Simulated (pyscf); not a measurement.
H₂C=CH–CH=CH₂ + HBr → H₂C=CH–CH(CH₃)–Br, an addition across a multiple bond or ene-type step (singlet surface; Br–H broken, C–H, Br–C formed). Structures and frequencies: ωB97X-D3(BJ)/def2-SVP in PySCF. Energies in eV from the separated reactants.

Small-basis levels: PySCF, no dispersion term, spherical d functions. AM1 to PM7: differences of heats of formation from MOPAC. Cost: rough CPU time at the saddle relative to B3LYP/6-31G*+LANL2DZ, from one job on a shared machine.

```csv
level,barrier,reaction energy,cost
HF/STO-3G,2.80,-2.20,0.05
HF/6-31G*+LANL2DZ,1.07,-1.03,0.08
SVWN5/6-31G*+LANL2DZ,[?],-1.59,1.0
B3LYP/LANL2DZ,[?],-0.86,0.9
B3LYP/6-31G*+LANL2DZ,0.67,-1.01,1
M06-2X/6-31G*+LANL2DZ,0.71,-1.36,3
PM6,1.65,-0.48,–
ωB97M-D3(BJ)/def2-TZVP,[?],-0.84,–
```

### Question
Complete the blanks.

### Answer

- SVWN5/6-31G*+LANL2DZ, barrier: 0.02
- B3LYP/LANL2DZ, barrier: 0.81
- ωB97M-D3(BJ)/def2-TZVP, barrier: 1.28

Against the last row the barrier runs from -1.26 (SVWN5/6-31G*+LANL2DZ) to +1.52 eV (HF/STO-3G). ωB97M-D3(BJ)/def2-TZVP has limits of its own. One saddle was located; it need not be the lowest between these sides. In the def2 sets elements up to Kr have no core potential.
